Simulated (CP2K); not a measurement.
# CH4SSi (SMILES C1[SiH2]S1): PM6

What is the energy difference between two shapes of CH4SSi at PM6? 

The results are computed with CP2K 2026.2.

6 further runs of the same task are left out: 6 set aside as unsound or not needed.

## Step 1: The molecule

The species is CH4SSi (7 atoms), meant as a singlet with charge 0. As SMILES, `C1[SiH2]S1`. Geometry: relaxed at GFN2-xTB.

Bond lengths: C1–Si2 1.871 Å, C1–S3 1.858 Å, Si2–S3 2.125 Å, C1–H4 1.081 Å, C1–H5 1.081 Å, Si2–H6 1.447 Å, Si2–H7 1.448 Å. Some angles: C1–Si2–S3 55.0°, Si2–C1–S3 69.5°, C1–S3–Si2 55.5°, C1–Si2–H6 117.6°, C1–Si2–H7 117.6°, S3–Si2–H6 115.5°, S3–Si2–H7 115.7°, Si2–C1–H4 121.0°, Si2–C1–H5 121.0°, S3–C1–H4 112.1°.

## Step 2: Energy and gradient at PM6

File qs.inp:

```
&GLOBAL
   PROJECT qs
   RUN_TYPE ENERGY_FORCE
   PRINT_LEVEL MEDIUM
&END

&FORCE_EVAL
   METHOD QS
   &DFT
      &QS
         METHOD PM6
         EPS_DEFAULT 1.0E-10
         &SE
            &COULOMB
               CUTOFF [angstrom] 50
               RC_RANGE [angstrom] 0
            &END
            &EXCHANGE
               CUTOFF [angstrom] 50
               RC_RANGE [angstrom] 0
            &END
         &END
      &END
      &POISSON
         PERIODIC NONE
         POISSON_SOLVER ANALYTIC
      &END
      &SCF
         SCF_GUESS ATOMIC
         EPS_SCF 1.0E-06
         MAX_SCF 150
         ADDED_MOS 2
         &DIAGONALIZATION
            ALGORITHM STANDARD
         &END
         &MIXING
            METHOD DIRECT_P_MIXING
            ALPHA 0.4
         &END
      &END
      &PRINT
         &MOMENTS
            PERIODIC F
            REFERENCE COM
            MAX_MOMENT 1
         &END
         &MO ON
            ENERGIES T
            OCCUPATION_NUMBERS T
            NDIGITS 6
            &EACH
               QS_SCF 0
            &END
            ADD_LAST NUMERIC
         &END
         &HIRSHFELD OFF
         &END
      &END
   &END
   &SUBSYS
      &CELL
         ABC 15.7 14.7 15.1
         PERIODIC NONE
      &END
      &COORD
         C      6.915465     7.282315     7.001795
         Si     8.381735     7.647055     8.104895
         S      7.061985     5.997325     8.335925
         H      7.052675     6.861305     6.015855
         H      6.001145     7.852025     7.085715
         H      8.237565     8.702675     9.084145
         H      9.698855     7.329505     7.594745
      &END
   &END
   &PRINT
      &FORCES ON
      &END
   &END
&END
```

Started as:

```bash
$ OMP_NUM_THREADS=1 cp2k.psmp -i qs.inp -o qs.out
```

Standard output:

```text
CP2K| version string:                                       CP2K version 2026.2
[...]
 GLOBAL| Method name                                                        CP2K
[...]
 GLOBAL| Run type                                                   ENERGY_FORCE
[...]
                             - Atoms:                                          7
[...]
                             - Spherical basis functions:                     26
[...]
 Number of electrons:                                                         18
[...]
     1 P_Mix/Diag. 0.40E+00    0.0     0.73700239       -11.6481881704 -1.16E+01
[...]
    22 DIIS/Diag.  0.11E-06    0.0     0.00000037       -15.5672986516 -2.42E-12
  *** SCF run converged in    22 steps ***
  Core-core repulsion energy [eV]:                            720.53488569279557
  Core Hamiltonian energy [eV]:                              -648.87803514229040
  Two-electron integral energy [eV]:                         -990.52917954003908
  Electronic energy [eV]:                                   -1144.14262491230988
  Total energy [eV]:                                         -423.60773921951431
  Atomic reference energy [eV]:                               424.38822688610065
  Heat of formation [kcal/mol]:                                17.99847459353661
[...]
 SE_DIPOLE| Moment [Debye]         -2.05095902      -2.64391558       0.43403881
 SE_DIPOLE| Derivative [a.u.]       0.00000000       0.00000000       0.00000000
 ENERGY| Total FORCE_EVAL ( QS ) energy [hartree]            -15.567298651643526
 FORCES| Atomic forces [hartree/bohr]
 FORCES|   Atom     x               y               z               |f|
 FORCES|      1  1.41720588E-02  8.47301306E-03  5.96705614E-03   1.75569063E-02
 FORCES|      2 -1.59020007E-02 -1.31471335E-02 -3.73404580E-03   2.09681626E-02
 FORCES|      3  1.17675435E-03 -1.01644152E-02  1.05014330E-02   1.46622025E-02
 FORCES|      4 -3.47546258E-03  1.85621267E-05 -9.05353991E-03   9.69771982E-03
 FORCES|      5 -7.49485987E-03  3.76818466E-03 -5.07381685E-03   9.80386442E-03
 FORCES|      6  4.93640448E-03  6.39760235E-03  1.59185981E-03   8.23598341E-03
 FORCES|      7  6.58710558E-03  4.65418655E-03 -1.98946349E-04   8.06789886E-03
 FORCES| Sum     9.02056208E-17  4.85722573E-17  5.55111512E-17
 FORCES| Total atomic force                                       1.16523844E-16
[...]
```

Wall time 1.1 s (1 thread of AMD EPYC 7R43 (Zen 3), shared host); peak memory 0.18 GiB.

## Step 3: The distorted shape

File gas.inp:

```
&GLOBAL
 PROJECT gas
 RUN_TYPE ENERGY_FORCE
 PRINT_LEVEL MEDIUM
&END
&FORCE_EVAL
 METHOD QS
 &DFT
  &QS
   METHOD PM6
   EPS_DEFAULT 1.0E-10
   &SE
    &COULOMB
     CUTOFF [angstrom] 50
     RC_RANGE [angstrom] 0
    &END
    &EXCHANGE
     CUTOFF [angstrom] 50
     RC_RANGE [angstrom] 0
    &END
   &END
  &END
  # cluster boundary conditions
  &POISSON
   PERIODIC NONE
   POISSON_SOLVER ANALYTIC
  &END
  # self-consistent field
  &SCF
   SCF_GUESS ATOMIC
   EPS_SCF 1.0E-06
   MAX_SCF 150
   ADDED_MOS 2
   &DIAGONALIZATION
    ALGORITHM STANDARD
   &END
   &MIXING
    METHOD DIRECT_P_MIXING
    ALPHA 0.4
   &END
  &END
  # extra output
  &PRINT
   &MOMENTS
    PERIODIC F
    REFERENCE COM
    MAX_MOMENT 1
   &END
   &MO ON
    ENERGIES T
    OCCUPATION_NUMBERS T
    NDIGITS 6
    &EACH
     QS_SCF 0
    &END
    ADD_LAST NUMERIC
   &END
   &HIRSHFELD OFF
   &END
  &END
 &END
 # atoms, cell and kinds
 &SUBSYS
  # box in angstrom
  &CELL
   ABC 15.7 14.7 15.1
   PERIODIC NONE
  &END
  &COORD
   C      6.876078     7.286951     6.977718
   Si     8.385824     7.654822     8.080448
   S      7.032582     5.986323     8.331644
   H      7.033891     6.875508     6.011120
   H      5.979189     7.893606     7.108120
   H      8.251316     8.713677     9.088880
   H      9.720810     7.329234     7.614056
  &END
 &END
 &PRINT
  &FORCES ON
  &END
 &END
&END
```

Started as:

```bash
$ OMP_NUM_THREADS=1 cp2k.psmp -i gas.inp -o gas.out
```

Standard output:

```text
CP2K| version string:                                       CP2K version 2026.2
[...]
 GLOBAL| Method name                                                        CP2K
[...]
 GLOBAL| Run type                                                   ENERGY_FORCE
[...]
                             - Atoms:                                          7
[...]
                             - Spherical basis functions:                     26
[...]
 Number of electrons:                                                         18
[...]
     1 P_Mix/Diag. 0.40E+00    0.0     0.73041429       -11.6801814446 -1.17E+01
[...]
    21 DIIS/Diag.  0.20E-06    0.0     0.00000089       -15.5654236159 -4.84E-12
  *** SCF run converged in    21 steps ***
  Core-core repulsion energy [eV]:                            714.65342395323842
  Core Hamiltonian energy [eV]:                              -647.83955913762520
  Two-electron integral energy [eV]:                         -980.74116343481705
  Electronic energy [eV]:                                   -1138.21014085503361
  Total energy [eV]:                                         -423.55671690179526
  Atomic reference energy [eV]:                               424.38822688610065
  Heat of formation [kcal/mol]:                                19.17507728501420
[...]
 SE_DIPOLE| Moment [Debye]         -2.26483625      -2.87437849       0.48429854
 SE_DIPOLE| Derivative [a.u.]       0.00000000       0.00000000       0.00000000
 ENERGY| Total FORCE_EVAL ( QS ) energy [hartree]            -15.565423615886509
 FORCES| Atomic forces [hartree/bohr]
 FORCES|   Atom     x               y               z               |f|
 FORCES|      1  2.37851004E-02  1.26854385E-02  2.78330194E-02   3.87469782E-02
 FORCES|      2 -2.97348347E-02 -1.82203166E-02 -1.56341123E-03   3.49082310E-02
 FORCES|      3  5.91785134E-03  3.82143779E-03  1.81812398E-03   7.27529560E-03
 FORCES|      4 -5.89308694E-03 -2.92624617E-03 -1.58987748E-02   1.72064648E-02
 FORCES|      5 -3.30023384E-03 -1.43327570E-03 -7.32342490E-03   8.15955728E-03
 FORCES|      6  4.51406281E-03  1.88028109E-03 -3.31692535E-03   5.90882507E-03
 FORCES|      7  4.71114098E-03  4.19268114E-03 -1.54860711E-03   6.49396709E-03
 FORCES| Sum     3.22658567E-16 -4.16333634E-17  1.24900090E-16
 FORCES| Total atomic force                                       3.48485179E-16
[...]
```

Run time: 1.1 s. Hardware: 1 thread of AMD EPYC 7R43 (Zen 3), shared host; peak memory 0.18 GiB.

## Step 4: What came out

Level: PM6.

| quantity | value |
| --- | --- |
| first shape: total energy | -15.56730 Eh |
| first shape: dipole moment | 3.37 D |
| first shape: HOMO energy | -8.68 eV |
| first shape: LUMO energy | -0.59 eV |
| first shape: HOMO–LUMO gap | 8.09 eV |
| first shape: heat of formation at this unrelaxed shape | 18.0 kcal/mol |
| first shape: largest force on an atom | 1.078 eV/Å |
| distorted shape: total energy | -15.56542 Eh |
| distorted shape: dipole moment | 3.69 D |
| distorted shape: HOMO energy | -8.66 eV |
| distorted shape: LUMO energy | -0.65 eV |
| distorted shape: HOMO–LUMO gap | 8.01 eV |
| distorted shape: heat of formation at this unrelaxed shape | 19.2 kcal/mol |
| distorted shape: largest force on an atom | 1.992 eV/Å |
| energy change with the atoms displaced | 0.051 eV |

In words: With the atoms displaced the energy rises by 0.05 eV (4.9 kJ/mol). The first shape isn't relaxed at this level, so the change isn't measured from a minimum. The largest force (first shape) is 1.08 eV/Å: the shape isn't a stationary point for this species at this level.
